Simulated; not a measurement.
Input file for the program: R-RI-MP2/aug-cc-pV(Q+d)Z on CH3Cl (SMILES CCl) with ghost functions. Files ending in .json are basis or fitting sets from the Basis Set Exchange.

Input:
```yaml
crystal:
  periodic: [false, false, false]
  atoms:
    - {symbol: C, position_ang: [-0.39339177, -0.15446749, 3.08964330]}
    - {symbol: Cl, position_ang: [0.76797924, -1.18636699, 2.18303381]}
    - {symbol: H, position_ang: [-0.78801258, -0.73788613, 3.91567087]}
    - {symbol: H, position_ang: [0.14386254, 0.71507508, 3.45527560]}
    - {symbol: H, position_ang: [-1.18566097, 0.13606664, 2.40588936]}
basis:
  gaussian:
    orbitals: aug-cc-pV_Q+d_Z.json
    fitting: {mean_field: def2-universal-JKFIT, correlation: aug-cc-pVQZ-RIFIT.json}
    ghost_atoms:
      - {symbol: S, position_ang: [-1.99326862, -0.38723822, -0.43804603]}
      - {symbol: H, position_ang: [-1.26360320, 0.64389455, -0.89302091]}
      - {symbol: H, position_ang: [-0.90949051, -1.01259155, 0.05505483]}
magnetization: {spin_polarized: false}
correlation: {method: mp2, electrons: outside_noble_gas}
scf: {lower_state_search: off}
```

Output:

```
WARN dft: RAYON_NUM_THREADS=1 ignored (pool sized by the plan → 1); use --threads N
Functional definition: HF
these checks for a lower state are left out or cut short: stability, starts, cluster_reference, orbital_swaps, neighbouring_geometries, increment
integrals: 0.79 GiB planned
421 factors; integrals over basis functions are off by at most 5.6e0 eV
mean field: 1.22 GiB planned
mean field evaluation 1: about -13581.9814 eV, gradient 1.6e1 eV
mean field evaluation 2: about -13582.6336 eV, gradient 4.6e0 eV
mean field evaluation 4: about -13582.7058 eV, gradient 4.5e-1 eV
mean field -13582.70697869 eV, -499.1552747774 hartree, gradient 2.5e-6 eV, S^2 0.000000; 0 other end points of the search recorded, 0 dependent functions left out
6 core orbitals not correlated
956 factors; their error is unknown
reference -13582.70697869 eV, -499.1552747774 hartree; 7, 7 occupied and 475, 475 virtual orbitals, 956 factors
second order -11.09159648 eV of doubles, -0.00000000 eV of singles
Total energy: -13593.79857517 eV, -499.5628834298 hartree
Checks for a lower state left out: stability, starts, cluster_reference, orbital_swaps, neighbouring_geometries, increment
```

The calculation finished and met its thresholds.

Cost: very roughly 9 core-seconds.
